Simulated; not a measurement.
## Energy profile

The step: C₂H₄O₂ (CC(=O)O) + H₂O → C₂H₄O₂ (CC(=O)O) + H₂O; bonds formed: H1–O7, O5–H6; bonds broken: H1–O2, H6–O7 (atoms numbered as in the saddle structure below).

```tsv
atom	x (Å)	y (Å)	z (Å)
H1	-0.0392	1.0521	-1.3027
O2	-0.0327	-0.1950	-1.1236
C3	-0.0833	-0.3081	0.1370
C4	-0.0699	-1.6773	0.7314
O5	-0.1249	0.6949	0.9090
H6	-0.1033	1.6716	0.1151
O7	-0.1117	2.1661	-0.9480
H8	-0.6626	-2.3560	0.1195
H9	-0.4326	-1.6551	1.7566
H10	0.9603	-2.0429	0.7290
H11	0.7000	2.6496	-1.1235
```

Electronic energies by CCSD(T) at an estimated basis limit (MP2 extrapolated from triple and quadruple zeta, plus CCSD(T) − MP2 in triple zeta), on PBE0-D4/def2-TZVP structures; C$_{2}$H$_{6}$O$_{3}$, closed shell; no counterpoise correction. Basis: def2-TZVPP and def2-QZVPP; cores frozen in the correlated methods. Extrapolation: Hartree–Fock as exp(−7.88 √X), correlation as X^−2.97.

Q: Give the profile in kcal/mol, counted from the separated reactants. (To be estimated.)

A: The calculation gives:
| point | kcal/mol |
| --- | --- |
| separated: C$_{2}$H$_{4}$O$_{2}$ (linked as [CH3][C]([O])[OH]; H1, O2, C3, C4, O5, H8, H9, H10; singlet) + H$_{2}$O (H6, O7, H11; singlet) | 0.00 |
| start structure | -10.30 |
| saddle | 4.89 |
| end structure | -10.30 |
| separated: H$_{2}$O (H1, O7, H11; singlet) + C$_{2}$H$_{4}$O$_{2}$ (linked as [CH3][C]([O])[OH]; O2, C3, C4, O5, H6, H8, H9, H10; singlet) | 0.00 |

No T1 diagnostic of these runs exceeds 0.016.

For scale, one of the runs: CCSD(T)/def2-TZVPP, 239 basis functions, launched by `dft run in.yaml --threads 4 --pin off --events-out ev --progress --plain --max-ram 9574MiB`. Hardware: 4 CPU threads of an AMD EPYC 9R45, shared host. Wall time 43 s; peak host memory 5.1 GiB.
